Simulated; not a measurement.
Breaking the N1–H2 bond in NH3 (SMILES N) (multiplicity 1 held, fragments rigid). Energies count from the point at 1.014 Å.
Geometry at that point (charge 0, multiplicity 1):
```xyz
4

N      0.000    -0.001     0.112
H     -0.586    -0.737    -0.265
H     -0.349     0.878    -0.252
H      0.932    -0.134    -0.265
```

U- levels take the lowest unrestricted solution at each point, which mixes spins at long bonds. Active spaces are followed from a long bond inwards. Full CI gives the lowest state of the spin. Curves can end on different states.

Frozen-core correlation.

Programs: an electronic-structure code with Gaussian orbitals. Values without a source in brackets are computed.

Energies in kcal/mol.

```csv
R (Å),U-MP2/6-31G,U-CCSD(T)/6-31G,"SC-NEVPT2 on CASSCF(2,2)/6-31G","FIC-NEVPT4(SD) on CASSCF(2,2)/6-31G",FCI/6-31G
0.811,36.8,37.2,38.2,37.3,37.3
0.912,7.7,8.0,8.4,8.0,8.0
1.014,0.0,0.0,0.0,0.0,0.0
1.115,3.6,3.2,2.9,3.1,3.1
1.216,12.9,11.9,11.5,11.8,11.8
1.368,31.3,28.8,28.5,28.7,28.7
1.520,57.1,46.1,46.1,45.9,45.8
1.774,88.0,70.5,70.6,69.5,69.5
2.027,96.9,86.6,86.8,85.0,85.1
2.331,99.8,96.7,96.5,94.2,94.4
2.737,100.5,99.7,100.9,98.3,98.7
3.243,100.7,100.1,102.2,99.5,99.9
```

Doubts at one or more of the structures used: a spin-contaminated determinant (U-MP2/6-31G, U-CCSD(T)/6-31G); T1 above 0.05 (U-CCSD(T)/6-31G).
